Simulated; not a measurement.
A run for the program: U-r2SCAN/cc-pVTZ on CF4 (SMILES FC(F)(F)F), a point of a bond scan (R = 3.050 Å).

Input:
```yaml
crystal:
  periodic: [false, false, false]
  atoms:
    - {symbol: F, position_ang: [-0.11702343, -2.38202692, -1.90104241]}
    - {symbol: C, position_ang: [0.00000000, 0.00000000, -0.00000000]}
    - {symbol: F, position_ang: [-0.13658898, 1.12376048, -0.69055263]}
    - {symbol: F, position_ang: [-0.97996452, -0.09483379, 0.88827541]}
    - {symbol: F, position_ang: [1.16743325, 0.00673719, 0.62881741]}
basis:
  gaussian:
    orbitals: cc-pVTZ
hamiltonian:
  xc: {name: r2SCAN}
magnetization: {spin_polarized: true, initial_magnetization: 0}
```

It printed:

```
WARN dft: RAYON_NUM_THREADS=2 ignored (pool sized by the plan → 2); use --threads N
Functional definition: r2SCAN
integrals: 0.05 GiB planned
748 factors; their error is unknown
mean field: 0.53 GiB planned
mean field evaluation 1: about -11888.9420 eV, gradient 4.6e1 eV
mean field evaluation 2: about -11463.6433 eV, gradient 1.8e2 eV
mean field evaluation 4: about -11870.7931 eV, gradient 5.8e1 eV
mean field evaluation 8: about -11898.5963 eV, gradient 7.2e-1 eV
mean field evaluation 16: about -11898.5557 eV, gradient 1.9e-1 eV
mean field evaluation 32: about -11899.4104 eV, gradient 1.1e0 eV
mean field evaluation 64: about -11898.0506 eV, gradient 1.3e1 eV
mean field evaluation 96: about -11895.8224 eV, gradient 2.0e1 eV
mean field evaluation 128: about -11899.3867 eV, gradient 2.7e0 eV
mean field -11899.41583253 eV, -437.2954661317 hartree, gradient 5.4e-6 eV, S^2 0.788169; 7 other end points of the search recorded, 0 dependent functions left out
reference -11899.41583670 eV, -437.2954662851 hartree; 21, 21 occupied and 129, 129 virtual orbitals, 748 factors
Total energy: -11899.41583670 eV, -437.2954662851 hartree
```

The run converged. Its determinant has ⟨S²⟩ = 0.79, a mixture of spin states.

Cost: about 30 core-seconds (a rough figure).
